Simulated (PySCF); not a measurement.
C2H5O2 (SMILES CC(=O)[OH2+]), charge +1, singlet, at the geometry of the source list; B3LYP/6-31G, IEF-PCM(water) (PySCF).

A correct input:

Input for PySCF:
```python
from pyscf import gto, scf, dft, solvent

mol = gto.Mole()
mol.atom = '''
    C    -0.07943100    0.61048000   -0.06917100
    O     0.08695300    1.81600400   -0.06917100
    O    -1.31588000    0.04088400   -0.06917100
    H    -1.94707700    0.78950200   -0.06917100
    C     0.99434500   -0.43682800   -0.06917100
    H     1.96875800    0.04778500   -0.06917100
    H     0.88923000   -1.07243300    0.81257600
    H     0.88923000   -1.07243300   -0.95091800
    H    -1.48613000   -0.72296300    0.55336600
'''
mol.basis = '6-31g'
mol.charge = 1
mol.verbose = 4
mol.build()

mf = dft.RKS(mol)
mf.xc = 'b3lyp'
mf = mf.PCM()
mf.with_solvent.method = 'IEF-PCM'
mf.with_solvent.eps = 78.3553
mf.kernel()
```

It converges to -229.38393 Eh.

Edit:
```diff
 mf = mf.PCM()
-mf.with_solvent.method = 'IEF-PCM'
+mf.with_solvent.method = 'IEFPCM-SMD'
 mf.with_solvent.eps = 78.3553
```

**Question.** Predict the outcome of the edited job.

**Answer.** The model's name is misspelt. The program stops before any SCF cycle: `RuntimeError: Unknown implicit solvent model: IEFPCM-SMD`.

Edit:
```diff
 mf.with_solvent.method = 'IEF-PCM'
-mf.with_solvent.eps = 78.3553
+mf.with_solvent.eps = 1.78
 mf.kernel()
```

**Question.** What does the program do after this edit?

**Answer.** The optical dielectric constant of water was typed for the static one. The run ends without an error, but with the wrong result: -229.30835 Eh against -229.38393 Eh for the correct input (47.43 kcal/mol).

Edit:
```diff
 mf.xc = 'b3lyp'
-mf = mf.PCM()
-mf.with_solvent.method = 'IEF-PCM'
-mf.with_solvent.eps = 78.3553
+mf.PCM()
 mf.kernel()
```

**Question.** What does the program do after this edit?

**Answer.** mf.PCM() returns a new object, which wasn't kept. The run ends without an error, but with the wrong result: -229.25393 Eh against -229.38393 Eh for the correct input (81.6 kcal/mol).
